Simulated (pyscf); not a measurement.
trans-F–CH=CH–F -> hydrogen fluoride (HF) + HC≡C–F, an elimination (singlet surface; C–F, C–H broken, F–H formed). PySCF, gas phase, ωB97X-D3(BJ)/def2-SVP geometries. Correlated levels are frozen-core, on RHF or UHF. ΔMP2 is the change of the MP2 total energy from the triple- to the quadruple-zeta basis. Energies in kcal/mol from the reactant's lowest minimum found.

Small-basis levels: PySCF, no dispersion term, spherical d functions. 

Task: Quick B3LYP/LANL2DZ single points give ΔE‡ = 85.0 kcal/mol and ΔE = +44.7 kcal/mol. What does CCSD(T)/def2-TZVPP + ΔMP2(QZVPP) give, and how far is the quick result from it?

Result: CCSD(T)/def2-TZVPP + ΔMP2(QZVPP) gives ΔE‡ = 89.2 kcal/mol and ΔE = +35.8 kcal/mol. B3LYP/LANL2DZ lies 4.2 kcal/mol under it in the barrier and 9.0 kcal/mol over it in the reaction energy, so on this step it does not hold to within 3.0 kcal/mol. CCSD(T)/def2-TZVPP + ΔMP2(QZVPP) has limits of its own. trans-F–CH=CH–F lies 11.0 kcal/mol over its isomer H₂C=C(F)–F (electronic energy, ωB97M-D3(BJ)). This is the saddle that the search found; another between the same sides may lie lower. The CCSD(T) − MP2 part came from the unnamed code, without density fitting, on the same reference.
